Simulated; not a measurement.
Consider the formal hydrolysis of a C–C bond: `CC(N)N` + H₂O → `NC(N)O` + CH₄.

Program: an electronic-structure code. Geometries: PBE0-D4/def2-TZVP. ΔE: electronic, gas phase. CCSD(T)/CBS adds triple-zeta CCSD(T) − MP2 to the extrapolated MP2 energy (def2 sets, frozen cores). This one scheme is used for every species. Functionals use def2-TZVPP. One conformer a species, not always the lowest.

```json
{"level": "LDA (SPW92)", "ΔE (eV)": "-0.05"}
{"level": "PBE-D4", "ΔE (eV)": "-0.02"}
{"level": "PBE", "ΔE (eV)": "-0.05"}
{"level": "r2SCANh", "ΔE (eV)": "-0.05"}
{"level": "LC-ωPBE", "ΔE (eV)": "-0.01"}
{"level": "HF/def2-SVP", "ΔE (eV)": "-0.20"}
{"level": "SCS-MP2/def2-QZVPP", "ΔE (eV)": "0.08"}
{"level": "HF/CBS(def2)", "ΔE (eV)": "-0.06"}
```

(1) What does CCSD(T)/CBS give? (Best estimate.)

Largest T1 diagnostic among the species: 0.010.

## Answers

(1) The program gave: +0.09 eV. The listed levels differ from it by -0.14, -0.11, -0.14, -0.14, -0.10, -0.29, -0.01, -0.15 eV.

From r2SCAN to r2SCAN0 (25 % exact exchange), in def2-TZVPP and without D4, ΔE moves by +0.03 eV. In def2-TZVPP, CCSD(T) changes the Hartree–Fock value by +0.12 eV (the triples alone add +0.00 eV) and MP2 changes it by +0.16 eV.

CCSD(T)/CBS has its own doubt, a few kJ/mol and more with outer-core shells, so smaller differences from it don't rank the levels.

Wall-clock times of runs on species here (3 to 12 atoms): PBE-D4/def2-TZVPP single point (4 runs), 0.25 to 4 s each; PBE0-D4/def2-TZVP vibrational analysis (4 runs), 0.8 s to 3.5 min each. They ran on 2 threads of AMD EPYC 9B14 or Intel Xeon Platinum 8259CL (where recorded). Some hosts were shared, and the program was a development build.
